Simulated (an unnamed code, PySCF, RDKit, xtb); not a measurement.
# Which structure has the formula MgSiH3S+?, part 2 of 2

Only the formula MgSiH3S+ is given (charge +1). Aim: find the structure of lowest free energy at 298.15 K, then its properties.

xtb, the unnamed code and PySCF; isolated molecules. The steps go on from the part before.

## 11. Free energies and the winner

Energies in kcal/mol from c154a; G adds the thermal terms to the CCSD(T)/def2-TZVPP energy. The columns left of the relaxed level are at the tight-binding geometries.

```csv
label,SMILES,spin,GFN2-xTB,HF/STO-3G,r2SCAN-D4/def2-SVP,"r2SCAN-D4/def2-SVP, relaxed",HF/def2-TZVPP,MP2/def2-TZVPP,CCSD(T)/def2-TZVPP,G,share at equilibrium,T1
c154a,[MgH][S+]=[SiH2],singlet,0.0,0.0,0.0,0.0,0.0,0.0,0.0,0.0,99.2 %,0.014
c011,[Mg][SiH2][SH] ‡,singlet,19.3,-5.6,-1.3,1.4,6.9,2.3,1.0,2.8,0.8 %,0.012
c721a,[MgH][SiH]=[SH+],singlet,16.0,8.3,16.0,18.3,19.6,20.2,17.1,17.4,< 0.1 %,0.015
```

‡ marks the bonded skeleton alone, with all bonds drawn single: no Lewis structure was assigned that passes a check against the bond lengths.

Lowest found: c154a, `[MgH][S+]=[SiH2]`, a singlet of point group Cs. Bond lengths: Mg1–S2 2.489 Å, S2–Si3 2.007 Å, Mg1–H4 1.666 Å, Si3–H5 1.483 Å, Si3–H6 1.478 Å. Angles: Mg1–S2–Si3 111.1°, S2–Mg1–H4 177.3°, S2–Si3–H5 123.5°, S2–Si3–H6 118.4°, H5–Si3–H6 118.2°.

```xyz
6

Mg    0.8572   -3.2834    0.2075
S    -0.9719   -3.2442   -1.4799
Si   -2.1590   -1.6473   -1.2208
H     2.0526   -3.2429    1.3673
H    -1.9503   -0.6381   -0.1549
H    -3.3019   -1.4653   -2.1393
```

## 12. Density, orbitals and dipole (PBE0/def2-TZVPD)

Input file input.yaml:

```yaml
crystal:
  periodic: [false, false, false]
  atoms:
    - symbol: Mg
      position_ang: [0.857183, -3.283358, 0.207523]
    - symbol: S
      position_ang: [-0.971912, -3.244207, -1.479921]
    - symbol: Si
      position_ang: [-2.158963, -1.647262, -1.220789]
    - symbol: H
      position_ang: [2.052604, -3.242931, 1.367288]
    - symbol: H
      position_ang: [-1.950340, -0.638117, -0.154944]
    - symbol: H
      position_ang: [-3.301857, -1.465256, -2.139332]
basis:
  gaussian: {orbitals: def2-TZVPD}
total_charge: 1
hamiltonian: {xc: {name: PBE0}}
output: {forces: true, orbitals: {seedname: orbitals}}
```

Command:

```sh
$ dft run input.yaml --threads 1 --pin off --max-ram 2610MiB --events-out events.jsonl --progress --plain --runs-dir runs
```

Standard output, cut to the lines that bear on the results:

```text
Warning: RAYON_NUM_THREADS=1 ignored (pool sized by the plan → 1); use --threads N
Functional definition: PBE0
  name "PBE0"
[...]
1072 factors; their error is unknown
[...]
mean field -24190.20314824 eV, -888.9735689894 hartree, gradient 3.5e-5 eV, S^2 0.000000; 0 other end points of the search recorded, 0 dependent functions left out
[...]
reference -24190.20319740 eV, -888.9735707957 hartree; 22, 22 occupied and 129, 129 virtual orbitals, 1072 factors
Total energy: -24190.20319740 eV, -888.9735707957 hartree
Atom 0 at     0.857183    -3.283358     0.207523 Å, force    -0.182004     0.022652    -0.151752 eV/Å
Atom 1 at    -0.971912    -3.244207    -1.479921 Å, force    -0.114206     0.337552     0.183434 eV/Å
Atom 2 at    -2.158963    -1.647262    -1.220789 Å, force     0.268018    -0.302533    -0.008519 eV/Å
Atom 3 at     2.052604    -3.242931     1.367288 Å, force    -0.011902     0.007806    -0.004476 eV/Å
Atom 4 at    -1.950340    -0.638117    -0.154944 Å, force    -0.031636    -0.071361    -0.091240 eV/Å
Atom 5 at    -3.301857    -1.465256    -2.139332 Å, force     0.071729     0.005884     0.072554 eV/Å
Dipole moment:    -0.222121     0.332061     0.077119 e Å
```

It took 11 s on 1 thread of Intel Xeon at 2.50GHz (Skylake/Cascade Lake), shared host.

## 13. Frequencies after a tight-binding relaxation (GFN2-xTB)

Input file start.xyz:

```xyz
6
c154a
Mg     0.857183    -3.283358     0.207523
S     -0.971912    -3.244207    -1.479921
Si    -2.158963    -1.647262    -1.220789
H      2.052604    -3.242931     1.367288
H     -1.950340    -0.638117    -0.154944
H     -3.301857    -1.465256    -2.139332
```

Command:

```sh
$ xtb start.xyz --gfn 2 --ohess tight --chrg 1
```

Standard output, cut to the lines that bear on the results:

```text
* xtb version 6.7.1
[...]
          :  # basis functions                  33          :
[...]
          :  # electrons                        14          :
[...]
          :  Hamiltonian                  GFN2-xTB          :
[...]
          :  net charge                          1          :
          :  unpaired electrons                  0          :
[...]
   *** convergence criteria satisfied after 22 iterations ***
[...]
   *** GEOMETRY OPTIMIZATION CONVERGED AFTER 20 ITERATIONS ***
[...]
   *** convergence criteria satisfied after 3 iterations ***
[...]
         ::                     SUMMARY                     ::
         :::::::::::::::::::::::::::::::::::::::::::::::::::::
         :: total energy              -6.671101601694 Eh    ::
         :: gradient norm              0.000050382286 Eh/a0 ::
         :: HOMO-LUMO gap              3.011916564044 eV    ::
         ::.................................................::
         :: SCC energy                -6.718904040694 Eh    ::
         :: -> isotropic ES            0.126389865845 Eh    ::
         :: -> anisotropic ES         -0.010903964492 Eh    ::
         :: -> anisotropic XC         -0.010467951838 Eh    ::
         :: -> dispersion             -0.003070749802 Eh    ::
         :: repulsion energy           0.047802438999 Eh    ::
         :: add. restraining           0.000000000000 Eh    ::
         :: total charge               1.000000000000 e     ::
         :::::::::::::::::::::::::::::::::::::::::::::::::::::
[...]
         7        2.0000           -0.5607677             -15.2593 (HOMO)
         8                         -0.4500817             -12.2473 (LUMO)
[...]
     #   Z          covCN         q      C6AA      α(0)
     1  12 Mg       1.645     0.531   106.636    24.320
     2  16 S        1.675    -0.159   147.679    20.457
     3  14 Si       2.725     0.507   174.498    29.011
     4   1 H        0.852     0.052     2.314     2.384
     5   1 H        0.920     0.035     2.521     2.483
     6   1 H        0.922     0.034     2.531     2.488
[...]
          | TOTAL ENERGY               -6.671101601696 Eh   |
          | TOTAL ENTHALPY             -6.641802600823 Eh   |
          | TOTAL FREE ENERGY          -6.679932845634 Eh   |
          | GRADIENT NORM               0.000050396377 Eh/α |
[...]
```

## 14. Electronic excitations (TD-PBE0/def2-SVPD)

An in-house driver calls PySCF's response routines at TD-PBE0/def2-SVPD; it has no typed input.

Standard output:

```text
coarse grid: 6736 points
cycle   1  E = -888.5391869874  dE =  2.717e-01  |g| = 3.184e-01  |ddm| = 2.607e+00
cycle   2  E = -888.4931216077  dE =  4.607e-02  |g| = 4.874e-01  |ddm| = 1.394e+00
cycle   3  E = -888.5799085899  dE = -8.679e-02  |g| = 6.927e-02  |ddm| = 7.314e-01
cycle   4  E = -888.5819335142  dE = -2.025e-03  |g| = 1.248e-02  |ddm| = 2.063e-01
cycle   5  E = -888.5819967043  dE = -6.319e-05  |g| = 2.769e-03  |ddm| = 2.559e-02
cycle   6  E = -888.5819995796  dE = -2.875e-06  |g| = 5.272e-04  |ddm| = 4.828e-03
final grid: 51320 points
cycle   7  E = -888.6693732301  dE = -3.671e-06  |g| = 3.724e-03  |ddm| = 2.556e-02
cycle   8  E = -888.6693659590  dE =  7.271e-06  |g| = 5.707e-03  |ddm| = 1.378e-02
cycle   9  E = -888.6693778599  dE = -1.190e-05  |g| = 3.439e-04  |ddm| = 8.364e-03
cycle  10  E = -888.6693779050  dE = -4.507e-08  |g| = 6.016e-05  |ddm| = 5.530e-04
cycle  11  E = -888.6693779063  dE = -1.339e-09  |g| = 7.404e-06  |ddm| = 1.039e-04
cycle  12  E = -888.6693779064  dE = -2.069e-11  |g| = 3.372e-06  |ddm| = 1.819e-05
converged SCF energy = -888.6693779064

Static polarisability (au): isotropic 68.514, principal 51.301 64.250 89.992

Singlet excitations
state   eV       nm        f      main configurations
  1   3.3191    373.5   0.00054   H->L 0.97
  2   4.3496    285.0   0.00004   H-2->L 0.96
  3   5.0920    243.5   0.13632   H-1->L 0.94
  4   5.6177    220.7   0.07718   H->L+2 0.53, H->L+1 0.44
  5   6.0762    204.0   0.32814   H->L+1 0.49, H->L+2 0.36, H->L+4 0.11
  6   6.1398    201.9   0.00143   H-3->L 0.97
  7   6.2875    197.2   0.09098   H->L+3 0.95
  8   6.6482    186.5   0.07109   H-1->L+1 0.95

Triplet excitations (Tamm-Dancoff, eV): 3.2509 3.3983 4.0681
```

The roots found:

| excited state | energy (eV) | strength |
| --- | --- | --- |
| 1 | 3.319 | 0.0005 |
| 2 | 4.350 | 0.0000 |
| 3 | 5.092 | 0.1363 |
| 4 | 5.618 | 0.0772 |
| 5 | 6.076 | 0.3281 |
| 6 | 6.140 | 0.0014 |
| 7 | 6.287 | 0.0910 |
| 8 | 6.648 | 0.0711 |

## 15. NMR shieldings (GIAO PBE0/pcSseg-1)

An in-house driver calls PySCF's response routines at GIAO PBE0/pcSseg-1; it has no typed input.

Standard output:

```text
coarse grid: 6736 points
cycle   1  E = -888.8391128044  dE =  2.950e-01  |g| = 3.402e-01  |ddm| = 2.407e+00
cycle   2  E = -888.7793989840  dE =  5.971e-02  |g| = 5.545e-01  |ddm| = 1.165e+00
cycle   3  E = -888.8823906522  dE = -1.030e-01  |g| = 7.590e-02  |ddm| = 7.520e-01
cycle   4  E = -888.8844106049  dE = -2.020e-03  |g| = 1.327e-02  |ddm| = 1.298e-01
cycle   5  E = -888.8844617331  dE = -5.113e-05  |g| = 1.453e-03  |ddm| = 1.599e-02
cycle   6  E = -888.8844624750  dE = -7.419e-07  |g| = 5.942e-04  |ddm| = 3.332e-03
final grid: 51320 points
cycle   7  E = -888.9046169247  dE = -5.301e-06  |g| = 4.091e-03  |ddm| = 1.152e-02
cycle   8  E = -888.9046120335  dE =  4.891e-06  |g| = 5.319e-03  |ddm| = 1.027e-02
cycle   9  E = -888.9046203663  dE = -8.333e-06  |g| = 8.405e-04  |ddm| = 7.280e-03
cycle  10  E = -888.9046206028  dE = -2.365e-07  |g| = 6.765e-05  |ddm| = 1.061e-03
cycle  11  E = -888.9046206041  dE = -1.293e-09  |g| = 1.448e-05  |ddm| = 9.289e-05
cycle  12  E = -888.9046206041  dE = -5.957e-11  |g| = 2.573e-06  |ddm| = 2.251e-05
converged SCF energy = -888.9046206041

GIAO shielding tensors (ppm)
atom      isotropic    diamagn.    paramagn.     s11        s22        s33       span
  0 Mg     517.030     709.667    -192.637    420.267    427.690    703.132    282.865
  1 S      353.490    1058.322    -704.832    -92.603    297.386    855.688    948.291
  2 Si     104.986     878.697    -773.711   -165.442    140.990    339.410    504.852
  3 H       25.542      25.791      -0.249     22.814     22.925     30.885      8.071
  4 H       23.663      28.839      -5.177     20.509     21.154     29.325      8.816
  5 H       23.459      25.013      -1.554     20.637     20.956     28.785      8.148
```

Isotropic shieldings, averaged over atoms that the bond graph makes equivalent (absolute, not shifts):

```
 atoms  shielding (ppm)
   Mg1            517.0
    S2            353.5
   Si3            105.0
    H4            25.54
H5, H6            23.56
```

## 16. One electron fewer at the same geometry (PBE0/def2-TZVPD)

Changes to input.yaml since step 12:

```diff
@@ -1 +1,3 @@
+basis:
+  gaussian: {orbitals: def2-TZVPD}
 crystal:
@@ -15,6 +17,4 @@
       position_ang: [-3.301857, -1.465256, -2.139332]
-basis:
-  gaussian: {orbitals: def2-TZVPD}
-total_charge: 1
+total_charge: 2
+magnetization: {spin_polarized: true, initial_magnetization: 1}
 hamiltonian: {xc: {name: PBE0}}
-output: {forces: true, orbitals: {seedname: orbitals}}
```

Command:

```sh
$ dft run input.yaml --threads 1 --pin off --max-ram 2610MiB --events-out events.jsonl --progress --plain --runs-dir runs
```

Standard output:

```text
Warning: RAYON_NUM_THREADS=1 ignored (pool sized by the plan → 1); use --threads N
[... 2 set-up lines as earlier in the session ...]
  parameter a = 0.25
  parameter kappa = 0.804
  parameter beta = 0.06672455060314922
  exchange = (1 - a)*pbe_x(kappa = kappa, mu = beta*pi^2/3) + a*exact_x
  correlation = pbe_c(beta = beta)
1072 factors; their error is unknown
mean field evaluation 1: about -24166.7140 eV, gradient 3.7e1 eV
mean field evaluation 2: about -24136.1899 eV, gradient 6.9e1 eV
mean field evaluation 4: about -24175.5386 eV, gradient 4.4e0 eV
mean field evaluation 8: about -24175.7200 eV, gradient 3.6e-1 eV
mean field evaluation 16: about -24175.7920 eV, gradient 2.4e-4 eV
mean field -24175.79199229 eV, -888.4439687764 hartree, gradient 2.7e-5 eV, S^2 0.771290; 2 other end points of the search recorded, 0 dependent functions left out
reference -24175.79203901 eV, -888.4439704932 hartree; 22, 21 occupied and 129, 130 virtual orbitals, 1072 factors
Total energy: -24175.79203901 eV, -888.4439704932 hartree
```

Run time: 22 s. Hardware: 1 thread of Intel Xeon at 2.50GHz (Skylake/Cascade Lake), shared host.

Difference from the parent: 14.41 eV.

## 17. One electron more at the same geometry (PBE0/def2-TZVPD)

Input file input.yaml:

```yaml
basis:
  gaussian: {orbitals: def2-TZVPD}
crystal:
  periodic: [false, false, false]
  atoms:
    - {symbol: Mg, position_ang: [0.857183, -3.283358, 0.207523]}
    - {symbol: S, position_ang: [-0.971912, -3.244207, -1.479921]}
    - {symbol: Si, position_ang: [-2.158963, -1.647262, -1.220789]}
    - {symbol: H, position_ang: [2.052604, -3.242931, 1.367288]}
    - {symbol: H, position_ang: [-1.950340, -0.638117, -0.154944]}
    - {symbol: H, position_ang: [-3.301857, -1.465256, -2.139332]}
hamiltonian: {xc: {name: PBE0}}
scf: {lower_state_search: "off"}
magnetization: {spin_polarized: true, initial_magnetization: 1}
```

Command:

```sh
$ dft run input.yaml --threads 1 --pin off --max-ram 2610MiB --events-out events.jsonl --progress --plain --runs-dir runs
```

Standard output, cut to the lines that bear on the results:

```text
Warning: RAYON_NUM_THREADS=1 ignored (pool sized by the plan → 1); use --threads N
[... 2 set-up lines as earlier in the session ...]
[...]
1072 factors; their error is unknown
[...]
mean field -24196.33690809 eV, -889.1989805061 hartree, gradient 6.5e-6 eV, S^2 0.756886; 0 other end points of the search recorded, 0 dependent functions left out
reference -24196.33695481 eV, -889.1989822232 hartree; 23, 22 occupied and 128, 129 virtual orbitals, 1072 factors
Total energy: -24196.33695481 eV, -889.1989822232 hartree
Checks for a lower state left out: stability, starts, cluster_reference, orbital_swaps, neighbouring_geometries, increment
```

It took 9.6 s on 1 thread of Intel Xeon at 2.50GHz (Skylake/Cascade Lake), shared host.

Parent less the species with the added electron: 6.13 eV.

## 18. The triplet at the same geometry (PBE0/def2-TZVPD)

Changes to input.yaml since step 17:

```diff
@@ -1,3 +1 @@
-basis:
-  gaussian: {orbitals: def2-TZVPD}
 crystal:
@@ -11,4 +9,6 @@
     - {symbol: H, position_ang: [-3.301857, -1.465256, -2.139332]}
+basis:
+  gaussian: {orbitals: def2-TZVPD}
+total_charge: 1
+magnetization: {spin_polarized: true, initial_magnetization: 2}
 hamiltonian: {xc: {name: PBE0}}
-scf: {lower_state_search: "off"}
-magnetization: {spin_polarized: true, initial_magnetization: 1}
```

Command:

```sh
$ dft run input.yaml --threads 1 --pin off --max-ram 2610MiB --events-out events.jsonl --progress --plain --runs-dir runs
```

Standard output, cut to the lines that bear on the results:

```text
Warning: RAYON_NUM_THREADS=1 ignored (pool sized by the plan → 1); use --threads N
[... 7 set-up lines as earlier in the session ...]
1072 factors; their error is unknown
mean field evaluation 1: about -24178.3542 eV, gradient 3.0e1 eV
mean field evaluation 2: about -24109.2973 eV, gradient 8.8e1 eV
mean field evaluation 4: about -24184.4937 eV, gradient 1.4e1 eV
mean field evaluation 8: about -24186.5644 eV, gradient 7.9e-1 eV
mean field evaluation 16: about -24186.6441 eV, gradient 2.7e-3 eV
mean field evaluation 32: about -24186.7113 eV, gradient 1.4e-2 eV
mean field evaluation 64: about -24186.6958 eV, gradient 7.5e-2 eV
mean field -24186.71135305 eV, -888.8452478828 hartree, gradient 4.4e-6 eV, S^2 2.014957; 5 other end points of the search recorded, 0 dependent functions left out
reference -24186.71140144 eV, -888.8452496610 hartree; 23, 21 occupied and 128, 130 virtual orbitals, 1072 factors
Total energy: -24186.71140144 eV, -888.8452496610 hartree
```

Run time: 58 s. Hardware: 1 thread of Intel Xeon at 2.50GHz (Skylake/Cascade Lake), shared host; peak memory 0.55 GiB.

It lies 3.49 eV above the singlet.

## 19. Stability of the closed-shell solution (PBE0/def2-SVP)

Input file mol.xyz:

```xyz
6

Mg     0.857183    -3.283358     0.207523
S     -0.971912    -3.244207    -1.479921
Si    -2.158963    -1.647262    -1.220789
H      2.052604    -3.242931     1.367288
H     -1.950340    -0.638117    -0.154944
H     -3.301857    -1.465256    -2.139332
```

Input file run.py:

```python
from pyscf import gto, dft

mol = gto.M(
    atom='mol.xyz',
    basis='def2-svp',
    max_memory=1860,
    verbose=3,
    charge=1,
)

calc0 = dft.RKS(mol)
calc0.xc = 'pbe0'
calc0 = calc0.density_fit(auxbasis='def2-universal-jkfit')
calc0.max_cycle = 100
calc0.grids.level = 3
calc0.kernel()
if not calc0.converged:
    calc0 = calc0.newton().run(calc0.mo_coeff, calc0.mo_occ)

etot = calc0.e_tot
print('E(%s) = %.9f' % ('PBE0', etot))
mo_i, mo_e, stable_i, stable_e = calc0.stability(internal=True, external=True, return_status=True)
print('stable: internal', stable_i, 'external', stable_e)
```

Command:

```sh
$ OMP_NUM_THREADS=1 python run.py
```

Standard output:

```text
converged SCF energy = -888.662385655607
E(PBE0) = -888.662385656
<class 'pyscf.df.df_jk.DFRKS'> wavefunction is stable in the internal stability analysis
<class 'pyscf.df.df_jk.DFRKS'> wavefunction is stable in the real -> complex stability analysis
<class 'pyscf.df.df_jk.DFRKS'> wavefunction is stable in the RHF/RKS -> UHF/UKS stability analysis
stable: internal True external True
```

## 20. Results

The summary covers parts 1 to 2.

```
                                                     quantity                                                                     value
                                       lowest structure found                                             [MgH][S+]=[SiH2], singlet, Cs
                                                next finalist                       [Mg][SiH2][SH] ‡, singlet, 2.8 kcal/mol higher in G
                    share at equilibrium, among the finalists                                                                    99.2 %
                                                       funnel  27 starts, 16 minima at GFN2-xTB, 14 screening runs, 4 relaxed, 3 ranked
harmonic wavenumbers, lowest and highest (r2SCAN-D4/def2-SVP)                                                          91 and 2331 cm⁻¹
                          rotational constants, same geometry                                             0.4593, 0.08253, 0.06996 cm⁻¹
                                HOMO energy (PBE0/def2-TZVPD)                                                                 -12.20 eV
                                LUMO energy (PBE0/def2-TZVPD)                                                                  -7.97 eV
                              HOMO–LUMO gap (PBE0/def2-TZVPD)                                                                   4.23 eV
                        lowest excitation (TD-PBE0/def2-SVPD)                                                       3.32 eV (f = 0.001)
                 strongest of the states computed, same level                                                       6.08 eV (f = 0.328)
          lowest triplet excitation, same level, Tamm-Dancoff                                                                   3.25 eV
                                   vertical ionisation energy                                                                  14.41 eV
               vertical recombination energy (electron added)                                                                   6.13 eV
                                vertical triplet less singlet                                                                  +3.49 eV
```

In words: The lowest structure found is `[MgH][S+]=[SiH2]`. The margin, 2.8 kcal/mol, is modest. GFN2-xTB, r2SCAN-D4/def2-SVP, relaxed, HF/def2-TZVPP and MP2/def2-TZVPP already put its bonding pattern lowest among the structures in one piece; HF/STO-3G and r2SCAN-D4/def2-SVP favour the singlet [Mg][SiH2][SH] ‡. 2 minima inside the window were never screened. Lowest found is not proven lowest: the search is finite, and each finalist counts with one conformer. Patterns outside the rules of the enumeration were met only by chance. Bonds to the alkali or alkaline-earth atom are largely ionic, and its place along soft bends is ill-defined.

‡ marks the bonded skeleton alone, with all bonds drawn single: no Lewis structure was assigned that passes a check against the bond lengths.
